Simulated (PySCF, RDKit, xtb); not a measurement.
# BP2H3: from the formula to a structure, part 4 of 4

Task: start from the formula BP2H3, draw up candidate structures, narrow them down in stages, and characterise the one that lies lowest at 298.15 K.

xtb, the unnamed code and PySCF; isolated molecules.

## Step 13: Electronic excitations (TD-CAM-B3LYP/def2-SVPD)

An in-house driver calls PySCF's response routines at TD-CAM-B3LYP/def2-SVPD; it has no typed input.

Output:

```text
coarse grid: 6200 points
cycle   1  E = -708.9771307095  dE =  3.030e-01  |g| = 2.159e-01  |ddm| = 2.751e+00
cycle   2  E = -708.9813021849  dE = -4.171e-03  |g| = 2.121e-01  |ddm| = 6.749e-01
cycle   3  E = -708.9984819314  dE = -1.718e-02  |g| = 2.614e-02  |ddm| = 3.508e-01
cycle   4  E = -708.9987122818  dE = -2.304e-04  |g| = 1.566e-02  |ddm| = 6.059e-02
cycle   5  E = -708.9987978919  dE = -8.561e-05  |g| = 2.858e-03  |ddm| = 2.625e-02
cycle   6  E = -708.9988026203  dE = -4.728e-06  |g| = 1.040e-03  |ddm| = 5.898e-03
final grid: 51176 points
cycle   7  E = -709.0793025549  dE = -4.709e-06  |g| = 5.126e-04  |ddm| = 1.741e-02
cycle   8  E = -709.0793026728  dE = -1.178e-07  |g| = 3.373e-04  |ddm| = 1.448e-03
cycle   9  E = -709.0793027080  dE = -3.523e-08  |g| = 1.392e-04  |ddm| = 7.064e-04
cycle  10  E = -709.0793027187  dE = -1.077e-08  |g| = 5.070e-05  |ddm| = 2.808e-04
cycle  11  E = -709.0793027201  dE = -1.341e-09  |g| = 1.463e-05  |ddm| = 9.776e-05
cycle  12  E = -709.0793027203  dE = -1.628e-10  |g| = 4.173e-06  |ddm| = 3.730e-05
converged SCF energy = -709.0793027203

Static polarisability (au): isotropic 66.051, principal 50.826 65.417 81.910

Singlet excitations
state   eV       nm        f      main configurations
  1   4.6026    269.4   0.00356   H-1->L 0.80, H->L+1 0.14
  2   4.8053    258.0   0.00346   H->L+1 0.73, H-1->L 0.17
  3   4.8913    253.5   0.07329   H->L 0.89
  4   5.4762    226.4   0.00007   H-2->L 0.95
  5   5.5262    224.4   0.01872   H-1->L+1 0.92
  6   5.8224    212.9   0.00055   H->L+2 0.86
  7   6.3689    194.7   0.01514   H-1->L+2 0.81, H-2->L+1 0.09
  8   6.5616    189.0   0.05003   H->L+3 0.84

Triplet excitations (Tamm-Dancoff, eV): 3.1381 3.9559 4.3641
```

Wall time 4.5 s (2 threads of Intel Xeon Platinum 8259CL at 2.50GHz (Skylake/Cascade Lake), shared host); peak memory 0.36 GiB.

The roots found:

```csv
excited state,energy (eV),strength
1,4.603,0.0036
2,4.805,0.0035
3,4.891,0.0733
4,5.476,0.0001
5,5.526,0.0187
6,5.822,0.0006
7,6.369,0.0151
8,6.562,0.0500
```

## Step 14: NMR shieldings (GIAO PBE0/pcSseg-1)

An in-house driver calls PySCF's response routines at GIAO PBE0/pcSseg-1; it has no typed input.

Output:

```text
coarse grid: 6200 points
cycle   1  E = -708.9566371230  dE =  2.896e-01  |g| = 2.450e-01  |ddm| = 2.467e+00
cycle   2  E = -708.9409576355  dE =  1.568e-02  |g| = 3.106e-01  |ddm| = 1.087e+00
cycle   3  E = -708.9774675007  dE = -3.651e-02  |g| = 3.099e-02  |ddm| = 6.837e-01
cycle   4  E = -708.9776866668  dE = -2.192e-04  |g| = 1.506e-02  |ddm| = 7.517e-02
cycle   5  E = -708.9777495216  dE = -6.285e-05  |g| = 5.696e-03  |ddm| = 3.134e-02
cycle   6  E = -708.9777598568  dE = -1.034e-05  |g| = 2.553e-03  |ddm| = 1.318e-02
cycle   7  E = -708.9777620190  dE = -2.162e-06  |g| = 5.861e-05  |ddm| = 4.558e-03
final grid: 51176 points
cycle   8  E = -708.9946336026  dE = -1.038e-05  |g| = 4.306e-03  |ddm| = 1.711e-02
cycle   9  E = -708.9946239722  dE =  9.630e-06  |g| = 6.733e-03  |ddm| = 1.352e-02
cycle  10  E = -708.9946396190  dE = -1.565e-05  |g| = 8.123e-04  |ddm| = 1.009e-02
cycle  11  E = -708.9946398255  dE = -2.066e-07  |g| = 1.943e-04  |ddm| = 1.656e-03
cycle  12  E = -708.9946398388  dE = -1.326e-08  |g| = 5.339e-05  |ddm| = 5.522e-04
cycle  13  E = -708.9946398398  dE = -1.034e-09  |g| = 1.224e-05  |ddm| = 1.176e-04
cycle  14  E = -708.9946398399  dE = -5.173e-11  |g| = 3.426e-06  |ddm| = 3.127e-05
converged SCF energy = -708.9946398399

GIAO shielding tensors (ppm)
atom      isotropic    diamagn.    paramagn.     s11        s22        s33       span
  0 B       55.900     200.227    -144.326    -71.960    105.798    133.862    205.822
  1 P      353.409     965.915    -612.506   -188.337    442.896    805.669    994.006
  2 P      542.984     967.436    -424.452    319.775    460.633    848.543    528.768
  3 H       27.394      27.865      -0.471     20.106     24.540     37.535     17.430
  4 H       27.394      28.391      -0.997     20.104     24.541     37.536     17.432
  5 H       24.216      28.342      -4.126     19.838     24.615     28.196      8.357
```

It took 3.6 s on 2 threads of Intel Xeon Platinum 8259CL at 2.50GHz (Skylake/Cascade Lake), shared host; peak memory 0.3 GiB.

Isotropic shieldings, averaged over atoms that the bond graph makes equivalent (absolute, not shifts):

```csv
atoms,shielding (ppm)
B1,55.9
P2,353.4
P3,543.0
"H4, H5",27.39
H6,24.22
```

## Step 15: The cation at the same geometry (PBE0/def2-TZVPD)

File input.py:

```python
from pyscf import gto, dft

mol = gto.M(
    atom=[
    ('B', (0.639675, -0.258018, -0.369982)),
    ('P', (1.378473, -1.074109, 1.062495)),
    ('P', (0.121483, 0.672239, 1.192389)),
    ('H', (0.658056, 1.908264, 1.672059)),
    ('H', (-1.143975, 0.597256, 1.854766)),
    ('H', (0.463547, -0.181543, -1.558957)),
],
    basis='def2-tzvpd',
    verbose=3,
    spin=1,
    charge=1,
    max_memory=3720,
)

myscf = dft.UKS(mol)
myscf.xc = 'pbe0'
myscf = myscf.density_fit(auxbasis='def2-universal-jkfit')
myscf.max_cycle = 100
myscf.grids.level = 3
myscf.conv_tol = 1e-09
myscf.kernel()
if not myscf.converged:
    myscf = myscf.newton().run(myscf.mo_coeff, myscf.mo_occ)
for _ in range(3):
    mo, _, stable, _ = myscf.stability(return_status=True)
    if stable:
        break
    myscf.kernel(myscf.make_rdm1(mo, myscf.mo_occ))

e_tot = myscf.e_tot
print('Final energy', e_tot)
```

On the command line:

```
$ OMP_NUM_THREADS=2 python input.py
```

Output:

```text
WARN: HOMO -0.275536955788718 >= LUMO -0.275536955788718

converged SCF energy = -708.729370111485  <S^2> = 0.75523283  2S+1 = 2.005226
<class 'pyscf.df.df_jk.DFUKS'> wavefunction is stable in the internal stability analysis
Final energy -708.7293701114846
```

It took 70 s on 2 threads of Intel Xeon Platinum 8259CL at 2.50GHz (Skylake/Cascade Lake), shared host; peak memory 0.64 GiB.

## Step 16: The anion at the same geometry (PBE0/def2-TZVPD)

File geometry.xyz:

```xyz
6
BH3P2
B      0.639675    -0.258018    -0.369982
P      1.378473    -1.074109     1.062495
P      0.121483     0.672239     1.192389
H      0.658056     1.908264     1.672059
H     -1.143975     0.597256     1.854766
H      0.463547    -0.181543    -1.558957
```

File input.py:

```python
from pyscf import gto, dft

mol = gto.M(
    atom='geometry.xyz',
    charge=-1,
    spin=1,
    basis='def2-tzvpd',
    max_memory=3720,
    verbose=3,
)

mf = dft.UKS(mol, xc='pbe0')
mf = mf.density_fit(auxbasis='def2-universal-jkfit')
mf.grids.level = 3
mf.max_cycle = 100
mf.conv_tol = 1e-09
mf.kernel()
if not mf.converged:
    mf = mf.newton().run(mf.mo_coeff, mf.mo_occ)
for _ in range(3):
    mo, _, stable, _ = mf.stability(return_status=True)
    if stable:
        break
    mf.kernel(mf.make_rdm1(mo, mf.mo_occ))

e_tot = mf.e_tot
print('E = %.10f Eh' % e_tot)
```

On the command line:

```
$ OMP_NUM_THREADS=2 python input.py
```

Output:

```text
WARN: HOMO -0.105634936502277 >= LUMO -0.105634936502277

converged SCF energy = -709.049292951232  <S^2> = 0.75712789  2S+1 = 2.0071152
<class 'pyscf.df.df_jk.DFUKS'> wavefunction is stable in the internal stability analysis
E = -709.0492929512 Eh
```

Run time: 65 s. Hardware: 2 threads of Intel Xeon Platinum 8259CL at 2.50GHz (Skylake/Cascade Lake), shared host; peak memory 0.64 GiB.

## Step 17: The triplet at the same geometry (PBE0/def2-TZVPD)

File run.py:

```python
from pyscf import gto, dft

mol = gto.M(
    atom='''
B    0.639675  -0.258018  -0.369982
P    1.378473  -1.074109   1.062495
P    0.121483   0.672239   1.192389
H    0.658056   1.908264   1.672059
H   -1.143975   0.597256   1.854766
H    0.463547  -0.181543  -1.558957
''',
    spin=2,
    verbose=3,
    basis='def2-tzvpd',
    max_memory=3720,
)

mf = dft.UKS(mol, xc='pbe0')
mf = mf.density_fit(auxbasis='def2-universal-jkfit')
mf.grids.level = 3
mf.conv_tol = 1e-09
mf.max_cycle = 100
mf.kernel()
if not mf.converged:
    mf = mf.newton().run(mf.mo_coeff, mf.mo_occ)
for _ in range(3):
    mo, _, stable, _ = mf.stability(return_status=True)
    if stable:
        break
    mf.kernel(mf.make_rdm1(mo, mf.mo_occ))

e_tot = mf.e_tot
print('Final energy', e_tot)
```

On the command line:

```
$ OMP_NUM_THREADS=2 python run.py
```

Output:

```text
WARN: HOMO -0.105634936502277 >= LUMO -0.275536955788718

WARN: HOMO -0.101974289973144 >= LUMO -0.146917782937193

WARN: HOMO -0.146299726406054 >= LUMO -0.176334478396386

WARN: HOMO -0.146178573117888 >= LUMO -0.166571091441178

WARN: HOMO -0.145771882774843 >= LUMO -0.16400164032671

WARN: HOMO -0.146539182971848 >= LUMO -0.163732729774237

WARN: HOMO -0.146565581305868 >= LUMO -0.163428570132925

WARN: HOMO -0.146627596249546 >= LUMO -0.163473363878424

WARN: HOMO -0.146606878477321 >= LUMO -0.16344714173475

WARN: HOMO -0.146615789727255 >= LUMO -0.163456717035324

WARN: HOMO -0.146614677424838 >= LUMO -0.163455379903674

WARN: HOMO -0.146614881444124 >= LUMO -0.163456455087191

WARN: HOMO -0.14661551116721 >= LUMO -0.163456109454659

converged SCF energy = -708.949388073172  <S^2> = 2.0130437  2S+1 = 3.0086832
<class 'pyscf.df.df_jk.DFUKS'> wavefunction is stable in the internal stability analysis
Final energy -708.9493880731725
```

Run time: 72 s. Hardware: 2 threads of Intel Xeon Platinum 8259CL at 2.50GHz (Skylake/Cascade Lake), shared host; peak memory 0.64 GiB.

## Step 18: Stability of the closed-shell solution (PBE0/def2-SVP)

geometry.xyz: that of step 16 with these lines changed.

```diff
@@ -1,3 +1,3 @@
 6
-BH3P2
+
 B      0.639675    -0.258018    -0.369982
```

File job.py:

```python
# [BH-]1=P[P@H2+]1
from pyscf import gto, dft

mol = gto.M(
    atom='geometry.xyz',
    max_memory=3720,
    charge=0,
    basis='def2-svp',
    verbose=3,
)

mf = dft.RKS(mol)
mf.xc = 'pbe0'
mf = mf.density_fit(auxbasis='def2-universal-jkfit')
mf.grids.level = 3
mf.max_cycle = 100
mf.kernel()
if not mf.converged:
    mf = mf.newton().run(mf.mo_coeff, mf.mo_occ)

etot = mf.e_tot
print('E(%s) = %.9f' % ('PBE0', etot))
mo_i, mo_e, stable_i, stable_e = mf.stability(internal=True, external=True, return_status=True)
print('stable: internal', stable_i, 'external', stable_e)
```

On the command line:

```
$ OMP_NUM_THREADS=2 python job.py
```

Output:

```text
converged SCF energy = -708.79780423457
E(PBE0) = -708.797804235
<class 'pyscf.df.df_jk.DFRKS'> wavefunction is stable in the internal stability analysis
<class 'pyscf.df.df_jk.DFRKS'> wavefunction is stable in the real -> complex stability analysis
<class 'pyscf.df.df_jk.DFRKS'> wavefunction is stable in the RHF/RKS -> UHF/UKS stability analysis
stable: internal True external True
```

Run time: 23 s. Hardware: 2 threads of Intel Xeon Platinum 8259CL at 2.50GHz (Skylake/Cascade Lake), shared host; peak memory 0.4 GiB.

## Step 19: Results

The summary covers parts 1 to 4.

```
                                           quantity                                                                                                                   value
                             lowest structure found                                                                                               [BH-]1=P[P@H2+]1, singlet
                                      next finalist                                                                        B1[P@H][P@H]1, singlet, 4.7 kcal/mol higher in G
          share at equilibrium, among the finalists                                                                                                                  99.9 %
                                             funnel  22 starts, 11 minima at GFN2-xTB from these starts (13 with those found later), 10 screening runs, 4 relaxed, 3 ranked
         lowest excitation (TD-CAM-B3LYP/def2-SVPD)                                                                                                     4.60 eV (f = 0.004)
       strongest of the states computed, same level                                                                                                     4.89 eV (f = 0.073)
lowest triplet excitation, same level, Tamm-Dancoff                                                                                                                 3.14 eV
```

In words: `[BH-]1=P[P@H2+]1` comes out lowest. Among the finalists first place is clear (4.7 kcal/mol); structures outside the list aren't covered. r2SCAN-D4/def2-SVP, PBE-D3(BJ)/def2-SVP, HF/def2-TZVP and MP2/def2-TZVP already put its bonding pattern lowest among the structures in one piece; GFN2-xTB favours the singlet BP=P (c961a, not a finalist); HF/STO-3G favours the singlet [BH]1[PH][PH]1 ‡. One minimum inside the window was never screened. The search is not exhaustive (a finite list of starts, one conformer a finalist), so a lower isomer can't be ruled out. Patterns outside the rules of the enumeration were met only by chance.

‡ marks the bonded skeleton alone, with all bonds drawn single: no Lewis structure was assigned that passes a check against the bond lengths.
